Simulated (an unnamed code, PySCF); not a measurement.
Process, species as SMILES: Cl[C](Cl)Cl -> Cl[C-](Cl)Cl (an electron is taken up)
Geometries: B3LYP-D3(BJ)/def2-TZVP minima from the unnamed code.

Quantity: adiabatic electron affinity (0 K, with B3LYP-D3(BJ) harmonic zero-point energies from PySCF), positive where the reaction releases energy, in eV. Correlated levels leave the core frozen unless marked. Open shells are spin-unrestricted. Spin-orbit coupling is left out. Non-relativistic. Anions need diffuse functions: aug- sets have them; def2-D sets add few; the other sets have none. CBS(X,Y): correlation extrapolated as X^-3; Hartree-Fock from the larger set. The bracket is a focal-point correction in the basis named.

```
level                                                                             program  adiabatic electron affinity (eV)  minus last row
-------------------------------------------------------------------------  --------------  --------------------------------  --------------
HF-D4/def2-TZVPD                                                            PySCF + dftd4                              0.77           -1.35
PBE0/6-31G*                                                                       unnamed                              1.67           -0.45
BHLYP-D4/def2-TZVPD                                                       unnamed + dftd4                              1.72           -0.40
CCSD(T)/6-31G                                                                     unnamed                              2.24            0.12
CCSD(T)/cc-pwCVTZ                                                                 unnamed                              1.77           -0.35
CCSD(T) with core electrons (1s frozen past Ne)/cc-pwCVTZ                         unnamed                              1.73           -0.39
RI-MP2/CBS(aug-cc-pV(T+d)Z,aug-cc-pV(Q+d)Z)+[CCSD(T)-MP2]/aug-cc-pV(D+d)Z         unnamed                              2.12            0.00
```
